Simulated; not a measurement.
Reaction: C2H4O (SMILES O1CC1) → C2H3O (SMILES [CH]1CO1, doublet) + H (doublet) (the C-H bond breaks)
Each species at its own B3LYP-D3(BJ)/def2-TZVP minimum.

Quantity: bond dissociation energy (enthalpy at 298 K, B3LYP-D3(BJ) rigid-rotor harmonic-oscillator terms), in kcal/mol. Open shells are spin-unrestricted; no spin-orbit coupling. CBS(X,Y): correlation extrapolated as X^-3, Hartree-Fock from the larger set (Q,5: extrapolated as (X+1)exp(-9√X)). A bracket is a step between two methods taken in the basis named. The functionals are non-relativistic, so their misses hold any scalar relativity. Double hybrids freeze cores in their MP2 part. '+ core + X2C': CCSD(T) terms for core correlation (cc-pwCVTZ) and scalar relativity (cc-pVTZ-DK). Where a partner has so few electrons that a lower coupled-cluster level is exact, that level stands in.

CCSD(T)/CBS(cc-pVQZ,cc-pV5Z) + [CCSDT(Q) - CCSD(T)]/cc-pVDZ + core + X2C gives 104.1 kcal/mol.

**Question.** How far off this value is PBE/def2-TZVPD, in which direction, and which of these levels come nearer: B3LYP/def2-TZVPD, PBE0/def2-TZVPD, wB97M-V/def2-TZVPD, B2PLYP/def2-TZVPD, CCSD(T)/CBS(cc-pVQZ,cc-pV5Z) + core + X2C?

**Answer.** PBE gives 98.5 kcal/mol, 5.6 kcal/mol below it. Differences of the others: B3LYP/def2-TZVPD -3.0; PBE0/def2-TZVPD -4.3; wB97M-V/def2-TZVPD -0.5; B2PLYP/def2-TZVPD -3.0; CCSD(T)/CBS(cc-pVQZ,cc-pV5Z) + core + X2C 0.1 kcal/mol. Nearer than PBE: B3LYP/def2-TZVPD, PBE0/def2-TZVPD, wB97M-V/def2-TZVPD, B2PLYP/def2-TZVPD, CCSD(T)/CBS(cc-pVQZ,cc-pV5Z) + core + X2C.
